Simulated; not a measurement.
Molecule: C6H7, net charge 0, doublet state. It need not be the lowest isomer of its formula. SMILES: C1C=CC=C1[CH2]
Geometry from a B3LYP-D3(BJ)/def2-TZVP optimisation:
```xyz
13

C     -2.1190    -0.1761    -0.2411
C     -0.7739    -0.0943    -0.0852
C      0.1405    -1.1604     0.1287
C      1.4548    -0.6495     0.2396
C      1.4512     0.7116     0.1083
C      0.0448     1.1887    -0.1089
H     -2.7260     0.7053    -0.3997
H     -2.6279    -1.1305    -0.2113
H     -0.1372    -2.2022     0.1951
H      2.3349    -1.2553     0.4050
H      2.3128     1.3603     0.1508
H     -0.0678     1.7179    -1.0608
H     -0.2788     1.8845     0.6722
```
Charge 0, spin multiplicity 2.
Markedly spin-contaminated UHF reference, which strains HF, MP2 and, less, CCSD(T): [CH2]C1=CC=CC1.

Wanted: enthalpy of formation at 298 K (from the atomisation energy, B3LYP-D3(BJ)/def2-TZVP harmonic zero-point and thermal terms from the program, and the atoms' enthalpies of formation in the G2/97 table; no spin-orbit terms, and no core term in the frozen-core levels), in eV. Valence correlation only, unless marked. UHF or UKS for open shells. No spin-orbit coupling. Non-relativistic. The coupled-cluster limit lacks core correlation, which all-electron functionals hold. CBS(X,Y): correlation extrapolated as X^-3; Hartree-Fock from the larger set. The bracket is a focal-point correction in the basis named.

```json
[
 {"level": "PBE/def2-TZVPD", "program": "unnamed code", "enthalpy of formation at 298 K (eV)": "0.58", "minus last row": "-2.01"},
 {"level": "B3LYP-D3(BJ)/def2-TZVPD", "program": "unnamed code + dftd3", "enthalpy of formation at 298 K (eV)": "2.16", "minus last row": "-0.43"},
 {"level": "B3LYP/def2-TZVPD", "program": "unnamed code", "enthalpy of formation at 298 K (eV)": "2.68", "minus last row": "0.09"},
 {"level": "HSE06/def2-TZVPD", "program": "unnamed code", "enthalpy of formation at 298 K (eV)": "1.51", "minus last row": "-1.08"},
 {"level": "CAM-B3LYP-D4/def2-TZVPD", "program": "unnamed code + dftd4", "enthalpy of formation at 298 K (eV)": "2.08", "minus last row": "-0.51"},
 {"level": "wB97M-V/def2-TZVPD", "program": "unnamed code", "enthalpy of formation at 298 K (eV)": "2.28", "minus last row": "-0.31"},
 {"level": "wB97X-V/def2-TZVPD", "program": "unnamed code", "enthalpy of formation at 298 K (eV)": "2.38", "minus last row": "-0.21"},
 {"level": "B2GP-PLYP-D3(BJ)/def2-TZVPD", "program": "unnamed code + dftd3", "enthalpy of formation at 298 K (eV)": "2.98", "minus last row": "0.39"},
 {"level": "PBE-QIDH/def2-TZVPD", "program": "unnamed code", "enthalpy of formation at 298 K (eV)": "2.32", "minus last row": "-0.27"},
 {"level": "RI-MP2/cc-pVTZ", "program": "unnamed code", "enthalpy of formation at 298 K (eV)": "3.33", "minus last row": "0.74"},
 {"level": "CCSD/6-31G", "program": "unnamed code", "enthalpy of formation at 298 K (eV)": "10.18", "minus last row": "7.59"},
 {"level": "CCSD/cc-pVTZ", "program": "unnamed code", "enthalpy of formation at 298 K (eV)": "4.93", "minus last row": "2.34"},
 {"level": "CCSD(T) with core electrons/cc-pwCVTZ", "program": "unnamed code", "enthalpy of formation at 298 K (eV)": "3.63", "minus last row": "1.04"},
 {"level": "RI-MP2/CBS(cc-pVTZ,cc-pVQZ)+[CCSD(T)-MP2]/cc-pVTZ", "program": "unnamed code", "enthalpy of formation at 298 K (eV)": "2.59", "minus last row": "0.00"},
 {"level": "CCSD(T)/CBS(cc-pVTZ,cc-pVQZ)", "program": "unnamed code", "enthalpy of formation at 298 K (eV)": "2.59", "minus last row": "0.00"}
]
```
